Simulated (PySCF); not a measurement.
Substituent chemical shifts

Parent skeleton `[cH:1]1[cH:2][n:3][o:4][cH:5]1`; one hydrogen on atom 2 is replaced by X. Hydrogens on one atom are averaged.

PySCF calculation with NMR shieldings at PBE0/pcSseg-1/GIAO and GFN2-xTB structure; non-relativistic Hamiltonian, equivalent nuclei averaged, one conformer, no solvent model.

References, each an isolated molecule treated in the same way: 13C (σref 186.93), 1H (σref 31.72) vs TMS; 15N (σref 267.73) vs NH3; 17O (σref 336.08) vs H2O.

Parent (X = H): C1 110.7, C2 152.8, N3 423.9, O4 410.4, C5 164.8, H(C1) 6.55, H(C5) 8.68 ppm. Effects are Δδ = δ(X) − δ(H), positive for deshielding.

**Question.** Order these by the shift of O4, most shielded first.
A. X = SSiH3
B. X = OCH3
C. X = isopropenyl

**Answer.** B (-55.1 ppm), C (-13.2 ppm), A (-8.6 ppm).

Unscaled 17O shifts of doubly bonded oxygen tend to come out too high, by tens of ppm or more. Experimental scales use liquid or dissolved standards, which lie at an offset from isolated NH3 (liquid NH3: subtract about 20 ppm) and H2O (liquid H2O: subtract about 36 ppm). Unscaled 15N shifts of sp2 nitrogen come out 20 to 40 ppm too high even then.

Cost: 4 timed runs behind this (PBE0/pcSseg-1 NMR shielding; inputs of 8 to 15 atoms) took 5.8 to 37 s of wall time each, on one thread of AMD EPYC or Arm Neoverse V1 (where recorded). Some hosts were shared with other jobs.
